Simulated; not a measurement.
SrZrN₂ (R-3m, No. 166; structure not from a measured cell), treated with r²SCAN+SOC (PAW).

Settings: plane-wave cutoff 560 eV, 12×12×12 k mesh, Fermi–Dirac smearing 0.01 eV, PAW data made under PBE.

Cell (relaxed with PBEsol):

SrZrN₂ is taken in the trigonal space group R-3m, hexagonal axes (No. 166), Pearson symbol hR4. Lattice parameters: a = b = 3.347 Å, c = 17.612 Å, α = β = 90.00°, γ = 120.00°. Sr on 3a has 6 N at 2.610 Å (octahedral). Zr on 3b is surrounded by 6 N at 2.264 Å (octahedral). N on 6c is coordinated by 3 Zr at 2.264 Å and 3 Sr at 2.610 Å (octahedral). (Neighbours: up to the widest gap in distance over summed covalent radii, below 1.35, at either atom; cation-cation and far metal-metal contacts left out.)
(The calculation used a cell of 4 atoms; values per cell refer to that cell.)

Problem. Estimate the band gap, smallest direct gap on the k points sampled and Γ–Γ gap that the calculation returns.

Solution. 
- band gap = 0.58 eV (indirect)
- smallest direct gap on the k points sampled = 1.06 eV
- Γ–Γ gap = 2.85 eV

Note: cell and atoms aren't relaxed at this level (largest force component 0.04 eV/Å, pressure 4.0 GPa).

Static lattice: no zero-point or thermal effects.

It cost roughly 6 core-minutes of CPU time.
